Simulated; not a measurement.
One change: `CC1=CS1` becomes `FCC1=CS1`.

PBE0-D4/def2-TZVP geometries, multiplicity 1. Each molecule was computed in one conformer, which needn't be the lowest.

```csv
property,`CC1=CS1`
HOMO–LUMO gap (B3LYP/def2-TZVPP) / eV,4.75
HOMO energy (B3LYP/def2-TZVPP) / eV,-5.10
HOMO–LUMO gap (PBE0/def2-TZVPP) / eV,5.20
LUMO energy (PBE0/def2-TZVPP) / eV,-0.12
size of the dipole moment (PBE/def2-TZVPP) / D,2.77
HOMO–LUMO gap (PBE/def2-TZVPP) / eV,3.00
```

Task: What does the change do to each property? (Best estimate.)

Result: The calculation gave: 
```csv
property,`FCC1=CS1`,shift
HOMO–LUMO gap (B3LYP/def2-TZVPP) / eV,4.29,-0.46
HOMO energy (B3LYP/def2-TZVPP) / eV,-5.49,-0.39
HOMO–LUMO gap (PBE0/def2-TZVPP) / eV,4.73,-0.47
LUMO energy (PBE0/def2-TZVPP) / eV,-0.97,-0.85
size of the dipole moment (PBE/def2-TZVPP) / D,3.06,0.29
HOMO–LUMO gap (PBE/def2-TZVPP) / eV,2.54,-0.46
```

With PBE0 the HOMO falls by 0.39 eV and the LUMO falls by 0.85 eV, so the gap narrows by about 0.46 eV. PBE moves the HOMO by -0.38 eV and ωB97M-V by -0.38 eV. Dipoles are sizes alone; their direction can turn.

B3LYP here is the variant with VWN-RPA as its local correlation; programs differ in this.

Positive LUMOs are unbound, so they and the gaps depend on the basis.

Wall-clock times of runs on species here (8 atoms): PBE0-D4/def2-TZVPP single point (2 runs), 2.1 to 3.1 s each; B97M-V/def2-TZVPP single point (2 runs), 8 to 11 s each; PBE0-D4/def2-TZVP relaxation (2 runs), 21 to 41 s each; PBE0-D4/def2-TZVP vibrational analysis (2 runs), 80 s to 2.3 min each. They ran on 2 threads of Arm Neoverse V2. The hosts were shared with other jobs. The program was a development build.
